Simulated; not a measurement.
A run for the program: R-PBE/def2-TZVPPD on CH6Si (SMILES C[SiH3]). Files ending in .json are basis or fitting sets from the Basis Set Exchange.

Input:
```yaml
crystal:
  periodic: [false, false, false]
  atoms:
    - {symbol: C, position_ang: [1.47173169, -0.16812762, 4.21384928]}
    - {symbol: Si, position_ang: [-0.38943627, -0.04078312, 4.01381468]}
    - {symbol: H, position_ang: [1.74469980, -1.10595530, 4.70115406]}
    - {symbol: H, position_ang: [1.85152848, 0.65169332, 4.82634452]}
    - {symbol: H, position_ang: [1.98027067, -0.13036736, 3.24908060]}
    - {symbol: H, position_ang: [-0.90862716, -1.15814060, 3.18857514]}
    - {symbol: H, position_ang: [-0.76302775, 1.23498953, 3.35668704]}
    - {symbol: H, position_ang: [-1.05328924, -0.09351300, 5.33912233]}
basis:
  gaussian:
    orbitals: def2-TZVPPD.json
hamiltonian:
  xc: {name: PBE}
scf: {lower_state_search: off}
```

The head of its log:

```
WARN dft: RAYON_NUM_THREADS=2 ignored (pool sized by the plan → 2); use --threads N
Functional definition: PBE
these checks for a lower state are left out or cut short: stability, starts, cluster_reference, orbital_swaps, neighbouring_geometries, increment
integrals: 0.07 GiB planned
833 factors; their error is unknown
mean field: 0.68 GiB planned
mean field evaluation 1: about -8998.9592 eV, gradient 6.0e1 eV
mean field evaluation 2: about -8986.8713 eV, gradient 8.1e1 eV
```

Problem. Give the final energy of this run.

Solution. -331.0087 hartree.
